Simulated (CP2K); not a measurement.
# C3H5F (SMILES C=CCF): Pade/SZV-MOLOPT-SR-GTH (core potential)

What is the vertical singlet–triplet gap of C3H5F at Pade/SZV-MOLOPT-SR-GTH (core potential)? 

The results are computed with CP2K 2026.2.

3 further runs of the same task are left out: 1 that didn't finish, 2 set aside as unsound or not needed.

### 1 The molecule

C3H5F: 9 atoms, total charge 0, spin state singlet. As SMILES, `C=CCF`. The shape is that of a PBE0-D4/def2-TZVP optimisation. This is one conformer, not always the lowest.

Bond lengths: C1–C2 1.324 Å, C2–C3 1.486 Å, C3–F4 1.387 Å, C1–H5 1.084 Å, C1–H6 1.086 Å, C2–H7 1.087 Å, C3–H8 1.096 Å, C3–H9 1.094 Å. Some angles: C1–C2–C3 123.6°, C2–C3–F4 110.3°, C1–C2–H7 120.6°, C3–C2–H7 115.9°, C2–C1–H5 121.7°, C2–C1–H6 121.3°, C2–C3–H8 111.1°, C2–C3–H9 111.2°, F4–C3–H8 106.9°, F4–C3–H9 108.2°.

### 2 A single-point energy at Pade/SZV-MOLOPT-SR-GTH (core potential)

Contents of molecule.xyz:

```xyz
9

C     -0.578000     1.122500    -0.608000
C      0.352500     0.215400    -0.353400
C      0.200500    -0.852800     0.668500
F      0.430500    -2.098200     0.102300
H     -0.422500     1.909200    -1.336700
H     -1.531700     1.114000    -0.089100
H      1.299800     0.230700    -0.886500
H      0.929800    -0.730800     1.477200
H     -0.806800    -0.852300     1.094700
```

Contents of run.inp:

```
&FORCE_EVAL
  METHOD QS
  &DFT
    BASIS_SET_FILE_NAME BASIS_MOLOPT
    POTENTIAL_FILE_NAME GTH_POTENTIALS
    &QS
      METHOD GPW
      EPS_DEFAULT 1.0E-10
    &END QS
    &MGRID
      CUTOFF 400
      REL_CUTOFF 50
      NGRIDS 4
    &END MGRID
    &POISSON
      PERIODIC NONE
      POISSON_SOLVER MULTIPOLE
    &END POISSON
    &SCF
      SCF_GUESS ATOMIC
      EPS_SCF 1.0E-06
      MAX_SCF 150
      ADDED_MOS 5
      &DIAGONALIZATION
        ALGORITHM STANDARD
      &END DIAGONALIZATION
      &MIXING
        METHOD PULAY_MIXING
        ALPHA 0.3
        NBUFFER 8
      &END MIXING
    &END SCF
    &XC
      &XC_FUNCTIONAL PADE
      &END XC_FUNCTIONAL
    &END XC
    &PRINT
      &MOMENTS
        PERIODIC F
        REFERENCE COM
        MAX_MOMENT 1
      &END MOMENTS
      &MO ON
        ENERGIES T
        OCCUPATION_NUMBERS T
        NDIGITS 6
        &EACH
          QS_SCF 0
        &END EACH
        ADD_LAST NUMERIC
      &END MO
      &HIRSHFELD OFF
      &END HIRSHFELD
    &END PRINT
  &END DFT
  &SUBSYS
    &CELL
      ABC 9.8 11 9.8
      PERIODIC NONE
    &END CELL
    &TOPOLOGY
      COORD_FILE_NAME molecule.xyz
      COORD_FILE_FORMAT XYZ
      &CENTER_COORDINATES
      &END CENTER_COORDINATES
    &END TOPOLOGY
    &KIND C
      BASIS_SET SZV-MOLOPT-SR-GTH-q4
      POTENTIAL GTH-PADE-q4
    &END KIND
    &KIND F
      BASIS_SET SZV-MOLOPT-SR-GTH-q7
      POTENTIAL GTH-PADE-q7
    &END KIND
    &KIND H
      BASIS_SET SZV-MOLOPT-SR-GTH-q1
      POTENTIAL GTH-PADE-q1
    &END KIND
  &END SUBSYS
&END FORCE_EVAL

&GLOBAL
  PROJECT_NAME run
  RUN_TYPE ENERGY
  PRINT_LEVEL MEDIUM
&END GLOBAL
```

Launch:

```bash
$ OMP_NUM_THREADS=1 cp2k.psmp -i run.inp -o run.out
```

The log of the run:

```text
CP2K| version string:                                       CP2K version 2026.2
[...]
 GLOBAL| Method name                                                        CP2K
[...]
 GLOBAL| Run type                                                         ENERGY
[...]
 DFT| Spin restricted Kohn-Sham (RKS) calculation                            RKS
 DFT| Multiplicity                                                             1
[...]
 DFT| Charge                                                                   0
[...]
 FUNCTIONAL| PADE:
 QS| Method:                                                                 GPW
[...]
 QS| Density cutoff [a.u.]:                                                200.0
[...]
 QS| Relative density cutoff [a.u.]:                                        25.0
[...]
                             - Atoms:                                          9
[...]
                             - Spherical basis functions:                     21
[...]
 Number of electrons:                                                         24
[...]
     1 NoMix/Diag. 0.30E+00    0.3     1.37826038       -42.9430730433 -4.29E+01
[...]
    16 Pulay/Diag. 0.30E+00    0.4     0.00000073       -44.0612317377  9.66E-07
  *** SCF run converged in    16 steps ***
[...]
  Overlap energy of the core charge distribution:               0.00000559262001
  Self energy of the core charge distribution:               -109.12376151549067
  Core Hamiltonian energy:                                     33.37430457899440
  Hartree energy:                                              43.19230034335973
  Exchange-correlation energy:                                -11.50408073720064
  Total energy:                                               -44.06123173771716
[...]
                     Mulliken Population Analysis
 #  Atom  Element  Kind  Atomic population                           Net charge
       1     C        1          4.226783                             -0.226783
       2     C        1          4.111558                             -0.111558
       3     C        1          4.009458                             -0.009458
       4     F        2          7.333327                             -0.333327
       5     H        3          0.871756                              0.128244
       6     H        3          0.878631                              0.121369
       7     H        3          0.868759                              0.131241
       8     H        3          0.847860                              0.152140
       9     H        3          0.851868                              0.148132
 # Total charge                             24.000000                 -0.000000
[...]
  Dipole moment [Debye]
    X= -0.3666449E+00 Y=  0.2152754E+01 Z=  0.7962905E+00  Total=      2.3244047
 ENERGY| Total FORCE_EVAL ( QS ) energy [hartree]            -44.061231737717158
[...]
```

Wall time 8.1 s (1 thread of Arm Neoverse V2, shared host); peak memory 1.3 GiB.

### 3 The triplet

molecule.xyz is that of step 2.

Contents of mol.inp:

```
&GLOBAL
 PROJECT_NAME mol
 RUN_TYPE ENERGY
 PRINT_LEVEL MEDIUM
&END GLOBAL
&FORCE_EVAL
 METHOD Quickstep
 &DFT
  BASIS_SET_FILE_NAME BASIS_MOLOPT
  POTENTIAL_FILE_NAME GTH_POTENTIALS
  MULTIPLICITY 3
  UKS T
  &QS
   METHOD GPW
   EPS_DEFAULT 1.0E-10
  &END QS
  &MGRID
   CUTOFF 400
   REL_CUTOFF 50
   NGRIDS 4
  &END MGRID
  &POISSON
   PERIODIC NONE
   POISSON_SOLVER MULTIPOLE
  &END POISSON
  &SCF
   SCF_GUESS ATOMIC
   EPS_SCF 1.0E-06
   MAX_SCF 30
   &OT
    MINIMIZER DIIS
    PRECONDITIONER FULL_SINGLE_INVERSE
   &END OT
   &OUTER_SCF
    EPS_SCF 1.0E-06
    MAX_SCF 10
   &END OUTER_SCF
  &END SCF
  &XC
   &XC_FUNCTIONAL PADE
   &END XC_FUNCTIONAL
  &END XC
  &PRINT
   &MOMENTS
    PERIODIC F
    REFERENCE COM
    MAX_MOMENT 1
   &END MOMENTS
   &MO_CUBES
    NLUMO 1
    NHOMO -1
    WRITE_CUBE F
   &END MO_CUBES
   &HIRSHFELD OFF
   &END HIRSHFELD
  &END PRINT
 &END DFT
 &SUBSYS
  &CELL
   ABC 9.8 11 9.8
   PERIODIC NONE
  &END CELL
  &TOPOLOGY
   COORD_FILE_NAME molecule.xyz
   COORD_FILE_FORMAT XYZ
   &CENTER_COORDINATES
   &END CENTER_COORDINATES
  &END TOPOLOGY
  &KIND C
   BASIS_SET SZV-MOLOPT-SR-GTH-q4
   POTENTIAL GTH-PADE-q4
  &END KIND
  &KIND F
   BASIS_SET SZV-MOLOPT-SR-GTH-q7
   POTENTIAL GTH-PADE-q7
  &END KIND
  &KIND H
   BASIS_SET SZV-MOLOPT-SR-GTH-q1
   POTENTIAL GTH-PADE-q1
  &END KIND
 &END SUBSYS
&END FORCE_EVAL
```

Launch:

```bash
$ OMP_NUM_THREADS=1 cp2k.psmp -i mol.inp -o mol.out
```

The log of the run:

```text
CP2K| version string:                                       CP2K version 2026.2
[...]
 GLOBAL| Method name                                                        CP2K
[...]
 GLOBAL| Run type                                                         ENERGY
[...]
 DFT| Spin unrestricted (spin-polarized) Kohn-Sham calculation               UKS
 DFT| Multiplicity                                                             3
[...]
 DFT| Charge                                                                   0
[...]
 FUNCTIONAL| PADE:
 QS| Method:                                                                 GPW
[...]
 QS| Density cutoff [a.u.]:                                                200.0
[...]
 QS| Relative density cutoff [a.u.]:                                        25.0
[...]
                             - Atoms:                                          9
[...]
                             - Spherical basis functions:                     21
[...]
 Number of electrons:                                                         13
[...]
     1 OT DIIS     0.80E-01    0.5     0.13761845       -41.9106840190 -4.19E+01
[...]
    11 OT DIIS     0.80E-01    0.7     0.00000054       -43.8578229107 -1.10E-10
  *** SCF run converged in    11 steps ***
[...]
  Overlap energy of the core charge distribution:               0.00000559262001
  Self energy of the core charge distribution:               -109.12376151549067
  Core Hamiltonian energy:                                     33.90242028732711
  Hartree energy:                                              42.95159591558745
  Exchange-correlation energy:                                -11.58808319077814
  Total energy:                                               -43.85782291073423
[...]
                     Mulliken Population Analysis
 #  Atom  Element  Kind  Atomic population (alpha,beta) Net charge  Spin moment
       1     C        1         2.634550     1.571897    -0.206447     1.062654
       2     C        1         2.514265     1.564303    -0.078569     0.949962
       3     C        1         2.006982     2.017802    -0.024783    -0.010820
       4     F        2         3.698411     3.629626    -0.328036     0.068785
       5     H        3         0.422242     0.464422     0.113336    -0.042180
       6     H        3         0.425695     0.467484     0.106822    -0.041789
       7     H        3         0.421202     0.458223     0.120575    -0.037021
       8     H        3         0.446521     0.401734     0.151745     0.044787
       9     H        3         0.430132     0.424510     0.145358     0.005623
 # Total charge and spin       13.000000    11.000000     0.000000     2.000000
[...]
  Dipole moment [Debye]
    X= -0.2941431E+00 Y=  0.2091656E+01 Z=  0.7938852E+00  Total=      2.2565019
[...]
 HOMO - LUMO gap [eV] :    1.663798
 ENERGY| Total FORCE_EVAL ( QS ) energy [hartree]            -43.857822910734228
[...]
```

Run time: 31 s. Hardware: 1 thread of Arm Neoverse V2, shared host; peak memory 0.81 GiB.

### 4 What came out

Level: Pade/SZV-MOLOPT-SR-GTH (core potential).

| quantity | value |
| --- | --- |
| singlet: total energy | -44.06123 Eh |
| singlet: dipole moment | 2.32 D |
| singlet: HOMO energy | -6.32 eV |
| singlet: LUMO energy | 0.31 eV |
| singlet: HOMO–LUMO gap | 6.64 eV |
| triplet: total energy | -43.85782 Eh |
| triplet: dipole moment | 2.26 D |
| triplet: HOMO energy (highest over α and β) | -0.62 eV |
| triplet: ⟨S²⟩ | 2.004 |
| vertical energy of the triplet above the singlet | 5.535 eV |

At this shape the triplet lies 5.54 eV (534 kJ/mol) above the singlet. In a minimal basis such a difference can be off by several eV, whatever the method.
